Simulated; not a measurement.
Input file for the program: R-RI-MP2/aug-cc-pV(T+d)Z on CHN (SMILES C#N) with ghost functions, monomers drawn apart or pushed together. Files ending in .json are basis or fitting sets from the Basis Set Exchange.

Input:
```yaml
crystal:
  periodic: [false, false, false]
  atoms:
    - {symbol: C, position_ang: [-0.06201248, 0.13335576, 4.35913304]}
    - {symbol: N, position_ang: [0.94667371, -0.40665693, 4.43052415]}
    - {symbol: H, position_ang: [-0.99958548, 0.63340398, 4.26970452]}
basis:
  gaussian:
    orbitals: aug-cc-pV_T+d_Z.json
    fitting: {mean_field: def2-universal-JKFIT, correlation: aug-cc-pVTZ-RIFIT.json}
    ghost_atoms:
      - {symbol: C, position_ang: [0.54166539, -0.45954345, 1.10028371]}
      - {symbol: Cl, position_ang: [-1.00396213, 0.40608183, 1.41868456]}
      - {symbol: H, position_ang: [0.30404854, -1.39275859, 0.59959812]}
      - {symbol: H, position_ang: [1.15361952, 0.17352821, 0.46564768]}
      - {symbol: H, position_ang: [1.02877986, -0.64237881, 2.05279912]}
magnetization: {spin_polarized: false}
correlation: {method: mp2, electrons: outside_noble_gas}
scf: {lower_state_search: off}
```

It printed:

```
WARN dft: RAYON_NUM_THREADS=1 ignored (pool sized by the plan → 1); use --threads N
Functional definition: HF
these checks for a lower state are left out or cut short: stability, starts, cluster_reference, orbital_swaps, neighbouring_geometries, increment
integrals: 0.28 GiB planned
427 factors; integrals over basis functions are off by at most 1.4e0 eV
mean field: 0.46 GiB planned
mean field evaluation 1: about -2526.2517 eV, gradient 2.9e1 eV
mean field evaluation 2: about -2527.1307 eV, gradient 2.4e1 eV
mean field evaluation 4: about -2528.2064 eV, gradient 9.0e-1 eV
mean field -2528.20914681 eV, -92.9099724635 hartree, gradient 1.6e-6 eV, S^2 0.000000; 0 other end points of the search recorded, 0 dependent functions left out
2 core orbitals not correlated
649 factors; their error is unknown
reference -2528.20914681 eV, -92.9099724635 hartree; 5, 5 occupied and 278, 278 virtual orbitals, 649 factors
second order -9.50195157 eV of doubles, -0.00000000 eV of singles
Total energy: -2537.71109838 eV, -93.2591627432 hartree
Checks for a lower state left out: stability, starts, cluster_reference, orbital_swaps, neighbouring_geometries, increment
```

Self-consistency was reached.

Cost: about 2.4 core-seconds (a rough figure).
